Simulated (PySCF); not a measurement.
**HS (SMILES [SH]) at UCCSDT/6-31G(d) (spherical functions)**

What is the vertical doublet–quartet gap of HS at UCCSDT/6-31G* (spherical functions)? The job is set up through a Python script.

The calculation is run with PySCF 2.14.0.

11 further runs of the same task are left out: 11 set aside as unsound or not needed.

**1. The molecule**

HS has 2 atoms, charge 0, and is taken as a doublet. As SMILES, `[SH]`. The shape is that of a GFN2-xTB optimisation.

Bond lengths: S1–H2 1.330 Å.

**2. A single-point energy at UCCSDT/6-31G(d) (spherical functions)**

File job.py:

```python
from pyscf import gto, scf, cc

system = gto.M(
    atom=[
    ('S', (0.568010, -0.185670, 0.292090)),
    ('H', (-0.568010, 0.185670, -0.292090)),
],
    verbose=3,
    basis='6-31g*',
    max_memory=1860,
    spin=1,
)

hf = scf.UHF(system)
hf.conv_tol = 1e-10
hf.kernel()
if not hf.converged:
    hf = hf.newton().run(hf.mo_coeff, hf.mo_occ)

mycc = cc.CCSDT(hf, frozen=5)
mycc.kernel()
e_final = mycc.e_tot
print('E(%s) = %.9f' % ('CCSDT', e_final))
```

Launch:

```bash
OMP_NUM_THREADS=1 python job.py
```

Log:

```text
converged SCF energy = -398.062964455475  <S^2> = 0.75763933  2S+1 = 2.0076248
_make_eris_incore_UCCSDT

WARN: A large `blksize_v_aaa` is being used, which may cause large memory consumption
      for storing contraction intermediates. If memory is sufficient, consider using
      `pyscf.cc.uccsdt_highm.UCCSDT` instead.

WARN: A large `blksize_v_aab` is being used, which may cause large memory consumption
      for storing contraction intermediates. If memory is sufficient, consider using
      `pyscf.cc.uccsdt_highm.UCCSDT` instead.

UCCSDT converged
E(UCCSDT) = -398.1822026636394   E_corr = -0.1192382081642137
E_corr(same-spin) = -0.0215237410705361
E_corr(oppo-spin) = -0.0977144670936775
E(CCSDT) = -398.182202664
```

Run time: 1.6 s. Hardware: 1 thread of Arm Neoverse V1, shared host; peak memory 0.11 GiB.

**3. The quartet, same level**

File input.py:

```python
from pyscf import gto, cc

molecule = gto.M(
    atom='''
S      1.073383    -0.350865     0.551970
H     -1.073383     0.350865    -0.551970
''',
    basis='6-31g*',
    spin=3,
    verbose=4,
    max_memory=1860,
    unit='bohr',
)

hf = molecule.UHF()
hf.conv_tol = 1e-10
hf.kernel()
if not hf.converged:
    hf = hf.newton().run(hf.mo_coeff, hf.mo_occ)

mycc = cc.CCSDT(hf, frozen=5)
mycc.kernel()
e_final = mycc.e_tot
print('E = %.10f Eh' % e_final)
```

Launch:

```bash
OMP_NUM_THREADS=1 python input.py
```

Log:

```text
PySCF version 2.14.0

[INPUT] num. atoms = 2
[INPUT] num. electrons = 17
[INPUT] charge = 0
[INPUT] spin (= nelec alpha-beta = 2S) = 3
[INPUT] symmetry False subgroup None
[INPUT] Mole.unit = bohr
[INPUT] Symbol           X                Y                Z      unit          X                Y                Z       unit  Magmom
[INPUT]  1 S      0.568009822189  -0.185669762109   0.292089945112 AA    1.073383000000  -0.350865000000   0.551970000000 Bohr   0.0
[INPUT]  2 H     -0.568009822189   0.185669762109  -0.292089945112 AA   -1.073383000000   0.350865000000  -0.551970000000 Bohr   0.0

nuclear repulsion = 6.36460290095406
number of shells = 10
number of NR pGTOs = 55
number of NR cGTOs = 20
basis = 6-31g*
ecp = {}

[... 20 lines left out ...]
WARN: HOMO 0.137626797014484 >= LUMO -0.299445471677916
[... 38 lines left out ...]
converged SCF energy = -397.857522689721  <S^2> = 3.7555115  2S+1 = 4.0027548
[... 17 lines left out ...]
WARN: A large `blksize_v_aaa` is being used, which may cause large memory consumption
[... 3 lines left out ...]
WARN: A large `blksize_v_aab` is being used, which may cause large memory consumption
[... 6 lines left out ...]
Init t2, MP2 energy = -0.0797492454276689
[... 12 lines left out ...]
UCCSDT converged
[... 3 lines left out ...]
E = -397.9589034137 Eh
```

Wall time 1.8 s (1 thread of Arm Neoverse V1, shared host); peak memory 0.12 GiB.

**4. Summary of results**

Level: UCCSDT/6-31G* (spherical functions), 5 core orbitals frozen.

| quantity | value |
| --- | --- |
| doublet: total energy | -398.18220 Eh |
| doublet: dipole moment (Hartree–Fock density) | 1.08 D |
| doublet: HOMO energy (Hartree–Fock orbitals) (highest over α and β) | -10.24 eV |
| doublet: LUMO energy (Hartree–Fock orbitals) (lowest over α and β) | 0.18 eV |
| doublet: correlation energy (5 core orbitals frozen) | -119.2 mEh |
| doublet: ⟨S²⟩ of the reference determinant | 0.758 |
| doublet: T1 diagnostic | 0.007 |
| quartet: total energy | -397.95890 Eh |
| quartet: dipole moment (Hartree–Fock density) | 0.55 D |
| quartet: HOMO energy (Hartree–Fock orbitals) (highest over α and β) | -4.08 eV |
| quartet: LUMO energy (Hartree–Fock orbitals) (lowest over α and β) | -0.19 eV |
| quartet: correlation energy (5 core orbitals frozen) | -101.4 mEh |
| quartet: ⟨S²⟩ of the reference determinant | 3.756 |
| quartet: T1 diagnostic | 0.009 |
| vertical energy of the quartet above the doublet | 6.076 eV |

In words: At this shape the quartet lies 6.08 eV (140 kcal/mol) above the doublet.
